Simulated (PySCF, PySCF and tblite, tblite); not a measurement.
# C4H5ClS: a path driven as rotation about a bond, and NMR exchange, part 2 of 2

PySCF and tblite. Atoms count from 0. Earlier steps stand in the parts before.

## 11. Shieldings, start: PBE0/pcSseg-1

Job settings and geometry (Å):

```
{"job": {"kind": "nmr", "xc": "PBE0", "basis": "pcSseg-1", "scf": {"conv": 0.001, "max_cycle": 60}, "pop": false}, "charge": 0, "multiplicity": 1}
C      2.055598     0.322449    -0.223177
C      0.772959     0.305380     0.172786
Cl     0.355752     1.113487     1.685713
C     -0.343361    -0.345154    -0.565411
C     -1.717478    -0.251496     0.035507
S     -0.085299    -1.134880    -1.981782
H      2.324516    -0.173908    -1.157295
H      2.823039     0.820421     0.370178
H     -1.725303    -0.694810     1.045339
H     -2.008002     0.804312     0.166646
H     -2.446998    -0.763130    -0.601993
```

Standard output:

```text
final grid: 95184 points
cycle   1  E = -1013.1977420374  dE =  6.522e-01  |g| = 4.194e-01  |ddm| = 3.263e+00
cycle   2  E = -1013.0693096542  dE =  1.284e-01  |g| = 8.304e-01  |ddm| = 1.355e+00
cycle   3  E = -1013.2450117976  dE = -1.757e-01  |g| = 1.140e-01  |ddm| = 1.045e+00
cycle   4  E = -1013.2481480685  dE = -3.136e-03  |g| = 3.973e-02  |ddm| = 1.673e-01
cycle   5  E = -1013.2485419220  dE = -3.939e-04  |g| = 1.346e-02  |ddm| = 6.226e-02
converged SCF energy = -1013.2485419220

GIAO shielding tensors (ppm)
atom      isotropic    diamagn.    paramagn.     s11        s22        s33       span
  0 C       50.416     252.122    -201.706    -34.922     31.624    154.547    189.469
  1 C       28.903     256.259    -227.356    -73.278     70.856     89.132    162.410
  2 Cl     693.513    1147.630    -454.116    479.227    606.324    994.989    515.762
  3 C      -69.564     257.186    -326.751   -245.661    -88.534    125.502    371.163
  4 C      139.305     246.759    -107.454    117.717    126.502    173.697     55.980
  5 S     -478.791    1057.068   -1535.859  -1729.936   -348.949    642.511   2372.447
  6 H       24.135      29.833      -5.698     20.559     22.639     29.208      8.649
  7 H       25.496      28.625      -3.130     23.190     24.097     29.200      6.010
  8 H       28.219      28.201       0.019     23.980     29.148     31.530      7.550
  9 H       28.208      28.163       0.045     23.952     29.164     31.509      7.557
 10 H       28.164      28.347      -0.183     24.100     28.551     31.839      7.739
```

Run time: 9 s. Hardware: 1 thread of INTEL XEON PLATINUM 8581C at 2.10GHz, shared host; peak memory 0.73 GiB.

In short: HOMO -6.76 eV, LUMO -2.99 eV; dipole 1.15 D.

The input is unsound on purpose (SCF threshold far too loose), so these values are not to be used.

## 12. Single-point energy, saddle of leg 1: PBE0/pcSseg-1

Job settings and geometry (Å):

```
{"job": {"kind": "sp", "xc": "PBE0", "basis": "pcSseg-1", "scf": {"conv": 0.001, "max_cycle": 60}, "pop": false}, "charge": 0, "multiplicity": 1}
C      1.632275     0.801041    -0.136119
C      0.881923    -0.125332     0.461368
Cl     1.196222    -0.640819     2.106866
C     -0.298886    -0.806635    -0.158078
C     -1.552041     0.016853    -0.196612
S     -0.182779    -2.334424    -0.710141
H      1.405773     1.105214    -1.160901
H      2.490385     1.251687     0.365251
H     -1.822823     0.311821     0.833018
H     -1.369467     0.956009    -0.747366
H     -2.380583    -0.535415    -0.657287
```

Standard output:

```text
final grid: 95184 points
cycle   1  E = -1013.1887034995  dE =  6.704e-01  |g| = 4.316e-01  |ddm| = 3.216e+00
cycle   2  E = -1013.0537495560  dE =  1.350e-01  |g| = 8.600e-01  |ddm| = 1.255e+00
cycle   3  E = -1013.2376168226  dE = -1.839e-01  |g| = 1.201e-01  |ddm| = 9.519e-01
cycle   4  E = -1013.2411011885  dE = -3.484e-03  |g| = 4.084e-02  |ddm| = 1.600e-01
cycle   5  E = -1013.2414921351  dE = -3.909e-04  |g| = 1.740e-02  |ddm| = 6.598e-02
converged SCF energy = -1013.2414921351
```

Run time: 3.5 s. Hardware: 1 thread of INTEL XEON PLATINUM 8581C at 2.10GHz, shared host; peak memory 0.6 GiB.

In short: HOMO -6.76 eV, LUMO -2.63 eV; dipole 2.88 D.

The input is unsound on purpose (SCF threshold far too loose), so these values are not to be used.

## 13. Shieldings, end: PBE0/pcSseg-1

Job settings and geometry (Å):

```
{"job": {"kind": "nmr", "xc": "PBE0", "basis": "pcSseg-1", "scf": {"conv": 0.001, "max_cycle": 60}, "pop": false}, "charge": 0, "multiplicity": 1}
C      1.311018     0.976613     0.107614
C      0.970736    -0.307355     0.326760
Cl     2.159531    -1.373552     1.034795
C     -0.357923    -0.878486     0.002830
C     -1.364508     0.072813    -0.601920
S     -0.736023    -2.446873     0.274807
H      0.605816     1.681354    -0.332405
H      2.305097     1.343832     0.365804
H     -1.562613     0.920018     0.075642
H     -0.989405     0.491780    -1.550388
H     -2.304597    -0.455871    -0.794370
```

Standard output:

```text
final grid: 95184 points
cycle   1  E = -1013.1968561654  dE =  6.720e-01  |g| = 4.053e-01  |ddm| = 3.282e+00
cycle   2  E = -1013.0824254028  dE =  1.144e-01  |g| = 7.839e-01  |ddm| = 1.491e+00
cycle   3  E = -1013.2438695844  dE = -1.614e-01  |g| = 1.146e-01  |ddm| = 1.113e+00
cycle   4  E = -1013.2469142759  dE = -3.045e-03  |g| = 4.090e-02  |ddm| = 1.523e-01
cycle   5  E = -1013.2473131410  dE = -3.989e-04  |g| = 1.660e-02  |ddm| = 7.028e-02
converged SCF energy = -1013.2473131410

GIAO shielding tensors (ppm)
atom      isotropic    diamagn.    paramagn.     s11        s22        s33       span
  0 C       58.287     254.009    -195.722    -46.523     70.657    150.728    197.251
  1 C       24.093     254.552    -230.459    -76.740     62.145     86.874    163.614
  2 Cl     666.912    1145.996    -479.083    456.399    591.427    952.912    496.513
  3 C      -62.715     256.956    -319.670   -231.843    -82.601    126.299    358.142
  4 C      146.621     248.429    -101.809    127.966    130.386    181.510     53.545
  5 S     -710.829    1055.873   -1766.702  -2363.077   -367.646    598.235   2961.312
  6 H       24.870      31.248      -6.378     23.285     23.359     27.966      4.681
  7 H       24.605      28.527      -3.922     22.244     22.367     29.205      6.961
  8 H       28.232      29.515      -1.283     24.596     28.132     31.967      7.371
  9 H       28.226      29.332      -1.106     24.576     28.124     31.979      7.403
 10 H       28.063      28.762      -0.699     23.625     28.574     31.990      8.364
```

Run time: 9 s. Hardware: 1 thread of INTEL XEON PLATINUM 8581C at 2.10GHz, shared host; peak memory 0.82 GiB.

This run: HOMO -6.64 eV, LUMO -2.97 eV; dipole 3.75 D.

The input is unsound on purpose (SCF threshold far too loose), so these values are not to be used.

## 14. Second level: PBE0/pcSseg-1 + D3(BJ)

Job settings and geometry (Å):

```
{"job": {"smiles": "C=C(Cl)C(C)=S", "charge": 0, "mult": 1, "motion": "rotation", "what": "diene or enone", "atoms": [1, 3], "drives": [{"terms": [["t", [0, 1, 3, 4], 0.25], ["t", [0, 1, 3, 5], 0.25], ["t", [2, 1, 3, 4], 0.25], ["t", [2, 1, 3, 5], 0.25]], "by": 180, "n": 12}], "study": "path", "level": {"kind": "nmr", "xc": "PBE0", "basis": "pcSseg-1", "bad": "SCF threshold far too loose", "scf": {"conv": 0.001, "max_cycle": 60}}, "fields": [90, 100, 360], "first": 0, "seed": 862, "refine": {"xc": "B3LYP", "basis": "def2-SVP"}, "kind": "pathvar"}, "charge": 0, "multiplicity": 1}
C      2.030779     0.312350    -0.227977
C      0.760262     0.308592     0.178978
Cl     0.350875     1.108164     1.669824
C     -0.336565    -0.322969    -0.535525
C     -1.705089    -0.248434     0.039070
S     -0.065381    -1.101590    -1.947149
H      2.303487    -0.177180    -1.146762
H      2.808415     0.794332     0.335916
H     -1.720485    -0.699394     1.031964
H     -2.008760     0.792792     0.153216
H     -2.412114    -0.763994    -0.605043
```

Standard output:

```text
stationary points (kcal/mol above the start)
  n  kind          group   xTB      DFT    lowest mode
  0  minimum      Cs       0.00     0.00      39.6
  1  saddle       C1       5.24     4.43     -50.3
  2  minimum      Cs       2.67     0.80      37.6

GFN2-xTB energies: T/K, barrier G, reaction G (kcal/mol), k forward, k back (1/s)
 150.00     5.06     2.77   2.69e+05   2.91e+09
 200.00     5.09     2.77    2.3e+07   2.45e+10
 250.00     5.13     2.77   3.42e+08   9.04e+10
 298.15     5.18     2.77   1.98e+09   2.13e+11
 350.00     5.25     2.77   7.73e+09   4.17e+11
 400.00     5.32     2.78   2.07e+10   6.79e+11
 500.00     5.49     2.78    8.3e+10   1.36e+12

B3LYP-D3(BJ)/def2-SVP energies: T/K, barrier G, reaction G (kcal/mol), k forward, k back (1/s)
 150.00     5.29     1.42   1.23e+05   1.43e+07
 200.00     5.32     1.42   1.28e+07   4.55e+08
 250.00     5.36     1.42   2.14e+08   3.72e+09
 298.15     5.41     1.42   1.34e+09   1.47e+10
 350.00     5.48     1.42   5.53e+09   4.27e+10
 400.00     5.55     1.42   1.54e+10   9.25e+10
 500.00     5.72     1.43   6.57e+10   2.76e+11

PBE0/pcSseg-1 + D3(BJ) energies: T/K, barrier G, reaction G (kcal/mol), k forward, k back (1/s)
 150.00     4.25     0.90   4.01e+06   8.25e+07
 200.00     4.28     0.90   1.75e+08   1.69e+09
 250.00     4.32     0.90   1.73e+09   1.06e+10
 298.15     4.37     0.90   7.72e+09   3.55e+10
 350.00     4.44     0.91   2.46e+10   9.04e+10
 400.00     4.51     0.91    5.7e+10   1.78e+11
 500.00     4.68     0.91   1.87e+11   4.67e+11
```

This level is unsound on purpose: SCF threshold far too loose. Its values are not to be used.

Barriers by level (kcal/mol; entropies in cal/(mol K)). Zero-point and thermal terms come from xTB in every row. ΔG‡ leaves symmetry out; the rate counts equivalent paths (a factor of 2); effective ΔG‡, where given, is the barrier that would give that rate by Eyring's equation alone:

```tsv
level	ΔE‡	with zero-point	ΔH‡	ΔS‡	ΔG‡ (298 K)	ΔE of reaction	k at 298 K (1/s)	effective ΔG‡
GFN2-xTB	5.24	4.99	4.66	-1.7	5.18	2.67	2e+09	4.77
B3LYP-D3(BJ)/def2-SVP	5.47	5.22	4.89	-1.7	5.41	1.31	1.3e+09	5.00
PBE0/pcSseg-1 + D3(BJ)	4.43	4.18	3.85	-1.7	4.37	0.80	7.7e+09	3.96
```

## 15. Outcome

This closing draws on all 2 parts.

```
                        quantity                             value
barrier (PBE0/pcSseg-1 + D3(BJ))  ΔE‡ 4.4, ΔG‡(298 K) 4.3 kcal/mol
              barrier (GFN2-xTB)                  ΔE‡ 5.2 kcal/mol
                   rate at 298 K                         8e+09 s⁻¹
                 end of the path       0.8 kcal/mol from the start
```

**Reading.** DFT puts the top 4.4 kcal/mol above the start (xTB: 5.2); the rate from the DFT barrier is 8e+09 s⁻¹ at 298 K. An error of 1.4 kcal/mol changes that rate tenfold.

Hardware used for the timed runs behind this: one thread of Intel Xeon Platinum 8581C. The machines were shared with other jobs.
